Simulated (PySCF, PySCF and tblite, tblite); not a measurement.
**N,N,N',N'-tetramethylmethanediamine (C₅H₁₄N₂): conformers and averaged spectra**

Aim: find the conformers of N,N,N',N'-tetramethylmethanediamine (C₅H₁₄N₂) (`CN(C)CN(C)C`), weigh them, and average their properties.

Programs: PySCF 2.14.0 with density-fitted response routines of our own, and tblite 0.8.0. All values are computed, except where a source is named. Atoms count from 0 throughout.

### Step 1. The starting structure

21 atoms, charge 0, multiplicity 1; geometry from: MMFF94s geometry.

Bonds of the start (Å): C0–H7 1.10, C0–H8 1.10, C0–H9 1.09, C0–N1 1.46, C2–H10 1.10, C2–H11 1.10, C2–H12 1.11, C3–H13 1.09, C3–H14 1.09, C3–N4 1.47, C5–H15 1.09, C5–H16 1.09, C5–H17 1.10, C6–H18 1.10, C6–H19 1.10, C6–H20 1.09, N1–C2 1.45, N1–C3 1.47, N4–C5 1.47, N4–C6 1.46.

### Step 2. GFN2-xTB relaxation, conformer 1

Job settings and geometry (Å):

```
{"job": {"xc": "GFN2-xTB", "basis": "xTB", "kind": "relax"}, "charge": 0, "multiplicity": 1}
C     -1.131600     1.097900     1.332400
N     -1.025900    -0.186600     0.642300
C     -2.342800    -0.712600     0.339000
C     -0.222500    -0.069700    -0.580200
N      1.172900     0.242600    -0.251600
C      1.900100     0.552600    -1.490400
C      1.831700    -0.857200     0.441100
H     -1.604100     1.866500     0.703800
H     -1.736400     0.994000     2.245200
H     -0.167400     1.474200     1.661300
H     -2.283900    -1.702000    -0.127800
H     -2.907100    -0.053000    -0.343300
H     -2.949400    -0.832800     1.259100
H     -0.649000     0.698800    -1.220900
H     -0.264400    -1.009400    -1.136200
H      1.918700    -0.291000    -2.173100
H      1.457700     1.416400    -1.994800
H      2.938900     0.827200    -1.260800
H      2.872200    -0.600200     0.675000
H      1.359600    -1.058900     1.416700
H      1.824000    -1.779800    -0.137500
```

On the command line:

```bash
$ OMP_NUM_THREADS=1 python ens_run.py task.json out
```

This one command runs the whole study; its stages follow in the order run.

Standard output:

```text
step      E/eV     max force
  0    -644.26654    1.111
  1    -644.31319    0.389
  2    -644.33104    0.338
  3    -644.35991    0.383
  4    -644.37594    0.351
  5    -644.38508    0.203
  6    -644.38734    0.095
  7    -644.38828    0.091
  8    -644.38928    0.095
  9    -644.39040    0.102
 10    -644.39161    0.095
 11    -644.39292    0.085
 12    -644.39448    0.128
 13    -644.39638    0.143
 14    -644.39850    0.129
 15    -644.40038    0.102
 16    -644.40173    0.081
 17    -644.40272    0.077
 18    -644.40361    0.076
 19    -644.40456    0.069
 20    -644.40550    0.062
 21    -644.40634    0.066
 22    -644.40702    0.059
 23    -644.40756    0.055
 24    -644.40799    0.043
 25    -644.40839    0.048
 26    -644.40885    0.054
 27    -644.40938    0.062
 28    -644.40986    0.059
 29    -644.41023    0.043
 30    -644.41050    0.035
 31    -644.41050    0.035
 32    -644.41064    0.030
 33    -644.41103    0.027
 34    -644.41114    0.027
 35    -644.41141    0.027
 36    -644.41152    0.024
 37    -644.41161    0.022
 38    -644.41169    0.020
 39    -644.41178    0.025
 40    -644.41188    0.025
 41    -644.41199    0.030
 42    -644.41212    0.028
 43    -644.41223    0.019
 44    -644.41232    0.022
 45    -644.41241    0.024
 46    -644.41251    0.028
 47    -644.41261    0.027
 48    -644.41270    0.019
 49    -644.41278    0.020
 50    -644.41285    0.024
 51    -644.41291    0.018
 52    -644.41295    0.012
 53    -644.41298    0.010
 54    -644.41301    0.013
 55    -644.41305    0.019
 56    -644.41312    0.019
 57    -644.41319    0.019
 58    -644.41325    0.017
 59    -644.41329    0.014
 60    -644.41332    0.014
 61    -644.41335    0.009
 62    -644.41336    0.008
 63    -644.41337    0.009
 64    -644.41338    0.009
 65    -644.41339    0.007
 66    -644.41339    0.005
 67    -644.41340    0.006
 68    -644.41340    0.005
 69    -644.41340    0.005
 70    -644.41341    0.006
 71    -644.41342    0.006
 72    -644.41342    0.006
 73    -644.41343    0.005
 74    -644.41343    0.005
 75    -644.41343    0.003
```

The energy fell by 0.147 eV, and the atoms moved 0.11 Å (root mean square).

GFN2-xTB relaxation, conformer 2:

Job settings and geometry (Å):

```
{"job": {"xc": "GFN2-xTB", "basis": "xTB", "kind": "relax"}, "charge": 0, "multiplicity": 1}
C     -1.690800    -1.309400     0.463600
N     -1.477900    -0.021700    -0.207600
C     -1.786000     1.083800     0.691400
C     -0.137000     0.089400    -0.790800
N      0.914800     0.027200     0.243000
C      1.694500     1.262500     0.250900
C      1.795700    -1.118200     0.027100
H     -1.082000    -1.429600     1.369100
H     -2.746300    -1.404900     0.758100
H     -1.495800    -2.140100    -0.212800
H     -1.662100     2.043500     0.172000
H     -1.193200     1.091300     1.602700
H     -2.854300     1.044500     0.995400
H     -0.082200     1.007400    -1.374300
H     -0.020700    -0.703900    -1.530300
H      1.055900     2.129500     0.468300
H      2.445500     1.237100     1.060000
H      2.221400     1.429700    -0.694300
H      2.322500    -1.070000    -0.922600
H      2.546300    -1.180500     0.837300
H      1.222800    -2.050600     0.069500
```

Standard output:

```text
step      E/eV     max force
  0    -644.26817    0.829
  1    -644.31521    0.384
  2    -644.33161    0.353
  3    -644.35446    0.286
  4    -644.36759    0.328
  5    -644.37500    0.206
  6    -644.37729    0.087
  7    -644.37807    0.057
  8    -644.37847    0.071
  9    -644.37889    0.092
 10    -644.37936    0.094
 11    -644.37989    0.068
 12    -644.38038    0.053
 13    -644.38080    0.043
 14    -644.38112    0.040
 15    -644.38112    0.040
 16    -644.38124    0.023
 17    -644.38138    0.018
 18    -644.38142    0.024
 19    -644.38148    0.022
 20    -644.38151    0.015
 21    -644.38153    0.012
 22    -644.38156    0.013
 23    -644.38160    0.023
 24    -644.38166    0.028
 25    -644.38173    0.022
 26    -644.38180    0.025
 27    -644.38188    0.025
 28    -644.38199    0.034
 29    -644.38212    0.037
 30    -644.38223    0.026
 31    -644.38230    0.015
 32    -644.38234    0.018
 33    -644.38236    0.024
 34    -644.38239    0.022
 35    -644.38242    0.012
 36    -644.38245    0.012
 37    -644.38249    0.014
 38    -644.38253    0.020
 39    -644.38256    0.016
 40    -644.38259    0.010
 41    -644.38260    0.007
 42    -644.38261    0.008
 43    -644.38262    0.007
 44    -644.38262    0.005
 45    -644.38262    0.004
 46    -644.38263    0.004
```

Relaxing gained 0.114 eV and moved the atoms by 0.05 Å on average (rms).

### Step 3. DFT optimisation, start 1: PBE0-D3(BJ)/def2-SVP

Job settings and geometry (Å):

```
{"job": {"kind": "geom", "xc": "PBE0", "basis": "def2-SVP", "d3": "d3bj", "grid": 1, "maxiter": 40}, "charge": 0, "multiplicity": 1}
C     -1.075348     1.082523     1.308696
N     -1.017419    -0.186026     0.610867
C     -2.339853    -0.710012     0.351067
C     -0.234699    -0.080323    -0.602586
N      1.143065     0.231533    -0.285349
C      1.722230     1.142707    -1.247152
C      1.935374    -0.974101    -0.150708
H     -1.654083     1.838623     0.755028
H     -1.537012     0.931224     2.283452
H     -0.059618     1.445893     1.442296
H     -2.255324    -1.692473    -0.112200
H     -2.934970    -0.059488    -0.310602
H     -2.867689    -0.816237     1.297644
H     -0.617753     0.719366    -1.265612
H     -0.319887    -1.042483    -1.143547
H      1.758345     0.723290    -2.265918
H      1.139288     2.062780    -1.270830
H      2.737874     1.382369    -0.935752
H      2.919269    -0.711566     0.235534
H      1.435409    -1.634940     0.552731
H      2.059676    -1.502722    -1.108932
```

Standard output:

```text
step      E/eV     max force
  0     -8377.07483   0.7607
  1     -8377.17480   0.2292
  2     -8377.19629   0.2208
  3     -8377.21501   0.2198
  4     -8377.22029   0.3460
  5     -8377.22563   0.2786
  6     -8377.22445   0.2607
  7     -8377.22730   0.1324
  8     -8377.22657   0.2150
  9     -8377.22858   0.1670
 10     -8377.22832   0.1716
 11     -8377.22817   0.1106
 12     -8377.23010   0.0928
 13     -8377.23029   0.0510
 14     -8377.23043   0.0171
```

Wall time 3.2 min (1 thread of Arm Neoverse V1, shared host); peak memory 0.7 GiB.

Relaxing gained 0.156 eV and moved the atoms by 0.30 Å on average (rms).

### Step 4. DFT optimisation, start 2: PBE0-D3(BJ)/def2-SVP

Job settings and geometry (Å):

```
{"job": {"kind": "geom", "xc": "PBE0", "basis": "def2-SVP", "d3": "d3bj", "grid": 1, "maxiter": 40}, "charge": 0, "multiplicity": 1}
C     -1.685209    -1.298619     0.467265
N     -1.474068    -0.026256    -0.193619
C     -1.782162     1.080167     0.690190
C     -0.160886     0.083185    -0.789856
N      0.932747     0.036447     0.180918
C      1.697271     1.262336     0.254126
C      1.793455    -1.116561     0.031228
H     -1.038954    -1.431983     1.345113
H     -2.725470    -1.359209     0.785980
H     -1.493244    -2.103246    -0.241326
H     -1.661570     2.014996     0.144338
H     -1.141832     1.100339     1.582184
H     -2.821406     0.996185     1.006940
H     -0.137090     1.027099    -1.347075
H     -0.065384    -0.735701    -1.512559
H      1.026280     2.099803     0.434619
H      2.395796     1.194674     1.088565
H      2.272869     1.462045    -0.664458
H      2.376454    -1.095673    -0.903989
H      2.490435    -1.149147     0.869004
H      1.193048    -2.023936     0.048447
```

Standard output:

```text
step      E/eV     max force
  0     -8377.03376   0.8949
  1     -8377.09016   0.2285
  2     -8377.09220   0.0347
  3     -8377.09228   0.0083
```

Run time: 50 s. Hardware: 1 thread of Arm Neoverse V1, shared host; peak memory 0.7 GiB.

Relaxing gained 0.059 eV and moved the atoms by 0.03 Å on average (rms).

### Step 5. Shieldings, conformer 1: PBE0/pcSseg-1 in chloroform

Job settings and geometry (Å):

```
{"job": {"xc": "PBE0", "basis": "pcSseg-1", "solvent": "chloroform", "kind": "nmr", "pop": true}, "charge": 0, "multiplicity": 1}
C     -1.057293     0.941215     1.440469
N     -0.997415    -0.171521     0.527223
C     -2.280219    -0.771598     0.282311
C     -0.269780     0.134586    -0.676691
N      1.126237     0.359760    -0.405481
C      1.815115     1.032525    -1.472622
C      1.804925    -0.828383     0.045337
H     -1.715352     1.763000     1.075663
H     -1.438469     0.611889     2.419514
H     -0.045762     1.348395     1.573895
H     -2.168643    -1.669644    -0.345651
H     -3.001254    -0.089485    -0.225164
H     -2.737832    -1.082115     1.234979
H     -0.662238     1.047227    -1.183090
H     -0.428074    -0.711368    -1.385732
H      1.888074     0.428746    -2.407129
H      1.305289     1.976560    -1.721878
H      2.842261     1.277498    -1.160484
H      2.803903    -0.573275     0.431890
H      1.220274    -1.288950     0.853752
H      1.933129    -1.585123    -0.762982
```

Standard output:

```text
coarse grid: 16240 points
cycle   1  E = -307.9538779197  dE =  5.866e-01  |g| = 3.488e-01  |ddm| = 3.762e+00
cycle   2  E = -307.9533531936  dE =  5.247e-04  |g| = 3.688e-01  |ddm| = 7.636e-01
cycle   3  E = -307.9872835528  dE = -3.393e-02  |g| = 5.632e-02  |ddm| = 4.097e-01
cycle   4  E = -307.9877857900  dE = -5.022e-04  |g| = 2.446e-02  |ddm| = 5.447e-02
cycle   5  E = -307.9879021119  dE = -1.163e-04  |g| = 4.586e-03  |ddm| = 1.889e-02
cycle   6  E = -307.9879064282  dE = -4.316e-06  |g| = 7.169e-04  |ddm| = 4.337e-03
final grid: 153232 points
cycle   7  E = -308.0266334868  dE = -3.482e-05  |g| = 8.709e-03  |ddm| = 2.684e-02
cycle   8  E = -308.0266284512  dE =  5.036e-06  |g| = 9.846e-03  |ddm| = 1.729e-02
cycle   9  E = -308.0266533767  dE = -2.493e-05  |g| = 8.629e-04  |ddm| = 9.467e-03
cycle  10  E = -308.0266535215  dE = -1.448e-07  |g| = 1.545e-04  |ddm| = 7.404e-04
cycle  11  E = -308.0266535262  dE = -4.671e-09  |g| = 1.952e-05  |ddm| = 1.309e-04
cycle  12  E = -308.0266535262  dE = -7.583e-11  |g| = 8.548e-06  |ddm| = 3.120e-05
converged SCF energy = -308.0266535262

GIAO shielding tensors (ppm)
atom      isotropic    diamagn.    paramagn.     s11        s22        s33       span
  0 C      144.445     247.655    -103.210    113.599    134.349    185.388     71.789
  1 N      224.956     324.504     -99.547    183.732    232.127    259.011     75.279
  2 C      141.486     245.231    -103.745    116.637    121.769    186.053     69.416
  3 C      103.632     248.413    -144.782     75.506     96.347    139.042     63.536
  4 N      224.867     324.483     -99.617    183.739    232.121    258.740     75.001
  5 C      141.481     244.881    -103.400    116.568    121.788    186.086     69.518
  6 C      144.393     247.937    -103.544    113.495    134.330    185.354     71.858
  7 H       29.974      30.274      -0.301     26.535     26.951     36.435      9.900
  8 H       29.201      30.204      -1.003     24.825     26.583     36.196     11.370
  9 H       28.285      31.716      -3.431     22.684     28.802     33.369     10.686
 10 H       28.911      30.062      -1.150     24.237     26.815     35.682     11.445
 11 H       29.453      29.011       0.441     25.665     26.503     36.190     10.526
 12 H       28.857      29.053      -0.196     24.560     26.013     35.998     11.438
 13 H       28.836      33.630      -4.794     24.468     30.138     31.901      7.433
 14 H       28.832      33.676      -4.844     24.463     30.138     31.895      7.431
 15 H       29.448      28.860       0.588     25.665     26.496     36.183     10.519
 16 H       28.914      29.769      -0.855     24.244     26.819     35.681     11.437
 17 H       28.862      28.774       0.088     24.562     26.016     36.008     11.446
 18 H       29.197      30.273      -1.076     24.821     26.578     36.193     11.371
 19 H       28.275      31.858      -3.582     22.677     28.788     33.361     10.684
 20 H       29.963      30.479      -0.517     26.526     26.941     36.421      9.895
```

Run time: 36 s. Hardware: 1 thread of Arm Neoverse V1, shared host; peak memory 1.1 GiB.

In short: HOMO -6.04 eV, LUMO 1.50 eV; dipole 0.85 D.

The fields below are evaluated on a grid from the run's orbitals.

Frontier orbitals at PBE0/pcSseg-1, with the share of their density that lies nearest to each atom:

```csv
orbital,energy (eV),lies on
HOMO,-6.04,"N1, N4 about 31 % each"
LUMO,1.50,4 H atoms about 8 % each; 6 H atoms about 6 % each
```

ELF in a plane through or near 6 of the atoms.

Ten even steps from '0' (0.00) to '9' (1.00):
```
0000000000000000000000000000
0000000000000000000000000000
0000000000000000000000000000
0000000000000000268510000000
0000000000000000699962000000
0000021100000001799983000000
0000798621000001699962000000
0004999962254001478610000000
0004999966877312773000000000
0001799746357546464112200000
0000022114646457436479971000
0000000003772137886699994000
0000000168741004522699994000
0000001699961000001268970000
0000003899981000000011200000
0000002699960000000000000000
0000000168620000000000000000
0000000000000000000000000000
0000000000000000000000000000
0000000000000000000000000000
```
The map spans 11.5 Å across and 8.9 Å up, centred on the molecule. Atoms in the plane (x, y in Å): N1 (1.2, -0.1), N4 (-1.2, 0.1), H7 (1.9, 1.9), H12 (3.1, -0.9), H17 (-3.1, 0.9), H20 (-1.9, -1.9).

log10 of the density (e/Å³) in the same plane.

Ten even steps from ' ' (-4.0) to '@' (1.6):
```
                                                        
                                                        
                              ....::::::....            
          ......::::........::::--====----::..          
        ..::::------::::::::----==++++++==--::          
      ..::--========----------==++******==--::..        
    ..::==++++++++++==========++**####**====::..        
    ..--==************++++++++++**##**++====--::        
    ..--++**##############******####**++====--::..      
    ..--==++******##%%@@##****##%%##**++++++==--::..    
    ..::--==++++++**##%%##****##@@%%##******++==--..    
      ..::--====++**####******##############**++--::    
        ::--====++**##**++++++++++************==--..    
        ..::====**####**++==========++++++++++==::..    
        ..::--==++****++==----------========--::..      
          ::--==++++++==----::::::::------::::..        
          ..::----====--::::........::::::....          
            ......::::....                              
                                                        
                                                        
```
The map spans 11.5 Å across and 8.9 Å up, centred on the molecule. Atoms in the plane (x, y in Å): N1 (1.2, -0.1), N4 (-1.2, 0.1), H7 (1.9, 1.9), H12 (3.1, -0.9), H17 (-3.1, 0.9), H20 (-1.9, -1.9).

On the surface of density 0.002 e/bohr³ the electrostatic potential runs from -1.27 to 0.60 V.

### Step 6. Single-point energy, conformer 1: PBE0/def2-TZVP in chloroform

Changed since step 5:

```diff
@@ -1,2 +1,2 @@
-{"job": {"xc": "PBE0", "basis": "pcSseg-1", "solvent": "chloroform", "kind": "nmr", "pop": true}, "charge": 0, "multiplicity": 1}
+{"job": {"xc": "PBE0", "basis": "def2-TZVP", "solvent": "chloroform", "kind": "sp"}, "charge": 0, "multiplicity": 1}
 C     -1.057293     0.941215     1.440469
```

Standard output:

```text
coarse grid: 16240 points
cycle   1  E = -308.1563117716  dE =  5.663e-01  |g| = 3.696e-01  |ddm| = 3.041e+00
cycle   2  E = -308.1520500768  dE =  4.262e-03  |g| = 4.045e-01  |ddm| = 8.415e-01
cycle   3  E = -308.1924359650  dE = -4.039e-02  |g| = 6.363e-02  |ddm| = 4.843e-01
cycle   4  E = -308.1930451169  dE = -6.092e-04  |g| = 3.137e-02  |ddm| = 6.326e-02
cycle   5  E = -308.1932350686  dE = -1.900e-04  |g| = 4.796e-03  |ddm| = 2.301e-02
cycle   6  E = -308.1932397551  dE = -4.687e-06  |g| = 9.234e-04  |ddm| = 3.688e-03
final grid: 153232 points
cycle   7  E = -308.1744363240  dE = -8.834e-05  |g| = 9.046e-03  |ddm| = 7.274e-02
cycle   8  E = -308.1744303850  dE =  5.939e-06  |g| = 1.018e-02  |ddm| = 1.777e-02
cycle   9  E = -308.1744564841  dE = -2.610e-05  |g| = 1.042e-03  |ddm| = 9.888e-03
cycle  10  E = -308.1744566880  dE = -2.039e-07  |g| = 3.244e-04  |ddm| = 1.057e-03
cycle  11  E = -308.1744567081  dE = -2.008e-08  |g| = 3.099e-05  |ddm| = 2.569e-04
cycle  12  E = -308.1744567083  dE = -1.965e-10  |g| = 1.143e-05  |ddm| = 5.129e-05
converged SCF energy = -308.1744567083
```

Run time: 26 s. Hardware: 1 thread of Arm Neoverse V1, shared host; peak memory 1.2 GiB.

This run: HOMO -6.06 eV, LUMO 1.21 eV; dipole 0.74 D.

### Step 7. Shieldings, conformer 2: PBE0/pcSseg-1 in chloroform

Job settings and geometry (Å):

```
{"job": {"xc": "PBE0", "basis": "pcSseg-1", "solvent": "chloroform", "kind": "nmr", "pop": false}, "charge": 0, "multiplicity": 1}
C     -1.695328    -1.300465     0.467790
N     -1.470583    -0.028480    -0.170773
C     -1.792763     1.081222     0.689993
C     -0.170864     0.082111    -0.781486
N      0.962815     0.042043     0.130958
C      1.707000     1.267970     0.245762
C      1.803622    -1.120179     0.020704
H     -1.048119    -1.468103     1.355813
H     -2.743813    -1.375375     0.796971
H     -1.510689    -2.118342    -0.247277
H     -1.681908     2.029190     0.139051
H     -1.153727     1.134989     1.597875
H     -2.840951     1.008203     1.020553
H     -0.151443     1.027607    -1.352772
H     -0.079857    -0.734901    -1.519669
H      1.027684     2.116452     0.414378
H      2.388896     1.219988     1.110625
H      2.326409     1.501430    -0.651049
H      2.431245    -1.133202    -0.900296
H      2.487462    -1.178235     0.883323
H      1.195992    -2.036978     0.025561
```

Standard output:

```text
coarse grid: 16240 points
cycle   1  E = -307.9482248048  dE =  5.683e-01  |g| = 3.523e-01  |ddm| = 3.768e+00
cycle   2  E = -307.9476047376  dE =  6.201e-04  |g| = 3.729e-01  |ddm| = 7.507e-01
cycle   3  E = -307.9821848173  dE = -3.458e-02  |g| = 5.292e-02  |ddm| = 4.022e-01
cycle   4  E = -307.9826319301  dE = -4.471e-04  |g| = 2.218e-02  |ddm| = 4.954e-02
cycle   5  E = -307.9827262527  dE = -9.432e-05  |g| = 4.967e-03  |ddm| = 1.790e-02
cycle   6  E = -307.9827311825  dE = -4.930e-06  |g| = 8.118e-04  |ddm| = 4.303e-03
final grid: 153232 points
cycle   7  E = -308.0226032084  dE = -5.491e-05  |g| = 9.359e-03  |ddm| = 3.762e-02
cycle   8  E = -308.0225979343  dE =  5.274e-06  |g| = 1.046e-02  |ddm| = 1.820e-02
cycle   9  E = -308.0226259747  dE = -2.804e-05  |g| = 8.188e-04  |ddm| = 9.751e-03
cycle  10  E = -308.0226260972  dE = -1.225e-07  |g| = 2.540e-04  |ddm| = 7.724e-04
cycle  11  E = -308.0226261096  dE = -1.244e-08  |g| = 3.214e-05  |ddm| = 1.999e-04
cycle  12  E = -308.0226261098  dE = -2.102e-10  |g| = 7.731e-06  |ddm| = 4.315e-05
converged SCF energy = -308.0226261098

GIAO shielding tensors (ppm)
atom      isotropic    diamagn.    paramagn.     s11        s22        s33       span
  0 C      142.991     247.711    -104.719    119.185    127.830    181.959     62.773
  1 N      221.140     323.826    -102.686    190.031    223.969    249.419     59.388
  2 C      142.969     247.664    -104.696    119.102    127.829    181.975     62.872
  3 C      104.983     247.792    -142.810     76.909    107.969    130.070     53.161
  4 N      240.651     326.473     -85.821    194.922    246.334    280.698     85.777
  5 C      138.409     245.806    -107.397    112.581    119.159    183.487     70.906
  6 C      138.445     245.869    -107.424    112.676    119.160    183.499     70.823
  7 H       28.935      31.461      -2.526     24.763     28.370     33.672      8.908
  8 H       29.140      29.514      -0.374     24.793     26.689     35.939     11.146
  9 H       29.109      30.666      -1.557     25.404     26.326     35.598     10.194
 10 H       29.107      30.623      -1.516     25.404     26.318     35.598     10.194
 11 H       28.935      31.434      -2.499     24.760     28.371     33.673      8.913
 12 H       29.141      29.484      -0.343     24.795     26.690     35.940     11.145
 13 H       28.074      33.318      -5.244     22.765     29.763     31.695      8.929
 14 H       28.073      33.310      -5.238     22.757     29.762     31.699      8.942
 15 H       28.893      31.192      -2.300     23.807     28.215     34.655     10.848
 16 H       29.024      29.724      -0.700     24.972     26.247     35.853     10.881
 17 H       29.134      29.447      -0.313     25.345     26.368     35.688     10.343
 18 H       29.137      29.482      -0.346     25.347     26.373     35.690     10.343
 19 H       29.028      29.759      -0.730     24.978     26.250     35.857     10.879
 20 H       28.893      31.234      -2.341     23.803     28.218     34.657     10.855
```

Wall time 26 s (1 thread of Arm Neoverse V1, shared host); peak memory 1.1 GiB.

This run: HOMO -5.96 eV, LUMO 1.44 eV; dipole 0.89 D.

(Part 1 of 3 ends here.)
